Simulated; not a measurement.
C5H12S can be A, `CCCCSC`, or B, `CC(C)(C)CS`.

Gas-phase electronic energies from the program, PBE0-D4/def2-TZVP geometries. CCSD(T)/CBS is the MP2 limit (def2-TZVPP, def2-QZVPP) plus CCSD(T) − MP2 in def2-TZVPP, frozen cores. DFT in def2-TZVPP. B3LYP here is the variant with VWN-RPA as its local correlation; programs differ in this. One conformer a species, not always the lowest.

Which is lower in electronic energy at CCSD(T)/CBS, and by how much? (Best estimate.)

The calculation gave: B, by 20.3 kJ/mol.

Give E(B) − E(A) in kJ/mol with HF/def2-TZVPP, CCSD(T)/def2-SVP, ωB97M-V, B2PLYP, B3LYP, r2SCAN-D4, MP2/def2-TZVPP. (Estimate.)

Computed: HF/def2-TZVPP -4.6, CCSD(T)/def2-SVP -33.0, ωB97M-V -18.5, B2PLYP -12.1, B3LYP -3.7, r2SCAN-D4 -15.9, MP2/def2-TZVPP -26.3. None reverses the order clearly.

Largest T1 diagnostic: 0.009.

In def2-TZVPP, CCSD(T) changes the Hartree–Fock value by −19.0 kJ/mol (the triples alone add −2.2 kJ/mol) and MP2 changes it by −21.8 kJ/mol. The D4 term adds −8.5 kJ/mol with B3LYP and −4.5 kJ/mol with PBE0; it sums over pairs of atoms, weighted by their polarisabilities, and B3LYP, whose exchange is more repulsive, gets the larger term.

Wall times of runs on species here (18 atoms): r2SCAN-D4/def2-TZVPP single point (2 runs), 3.2 to 7 s each; PBE0-D4/def2-TZVP relaxation (2 runs), 18 to 29 s each. They ran on one NVIDIA H100 GPU, with 2 threads of AMD EPYC 7R13. The hosts and some GPUs were shared with other jobs. The program was a development build.
